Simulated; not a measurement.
The input (input.yaml):

```yaml
crystal:
  periodic: [false, false, false]
  atoms:
    - { symbol: B, position_ang: [-0.299671, 0.325053, -0.311356] }
    - { symbol: O, position_ang: [0.754228, -0.860968, -0.0924] }
    - { symbol: H, position_ang: [-1.048194, 0.084924, -1.217158] }
    - { symbol: H, position_ang: [0.175111, 1.421942, -0.177253] }
    - { symbol: H, position_ang: [-0.176611, -0.574136, 0.740345] }
    - { symbol: H, position_ang: [-0.983685, 0.075724, 0.80955] }
    - { symbol: H, position_ang: [1.578822, -0.472537, 0.248169] }
basis:
  gaussian: { orbitals: def2-TZVP }
hamiltonian:
  xc: pbe
md:
  timestep: 0.5
  n_steps: 200
  ensemble: nve
  temperature: 300.0
  initial_velocities: maxwell_boltzmann
  seed: 10928
```

Launched with:

```bash
$ dft run input.yaml --threads 2 --pin off --max-ram 3072MiB --backend cpu --events-out ev --progress --plain --runs-dir out
```

Hardware: 2 threads of AMD EPYC 7R43 64-Core Processor (Zen 3), on a shared host.

Roughly how long does this run take, and how much memory?

100 s, with a peak of 0.13 GiB, for 201 ionic steps.
